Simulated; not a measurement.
System: phosphorus atom, P (charge 0, quartet).

Basis-set convergence of Hartree-Fock and MP2 correlation energies (hartree) with the program. Valence correlation only, unless marked. Open shells are spin-unrestricted. No spin-orbit coupling. No relativistic terms.

```
basis            functions       E(HF)  E(corr, MP2)
---------------  ---------  ----------  ------------
aug-cc-pV(D+d)Z         32  -340.70996      -0.06810
aug-cc-pV(T+d)Z         55  -340.71649      -0.08443
aug-cc-pV(Q+d)Z         89  -340.71874      -0.08960
```

Extrapolating the two largest sets (X = 3 and 4) as X^-3: E(corr) = (64·(-0.08960) - 27·(-0.08443))/37 = -0.0934 Eh, an estimate of the basis-set limit. The largest set recovers 96.0 % of it, the smallest 72.9 %.
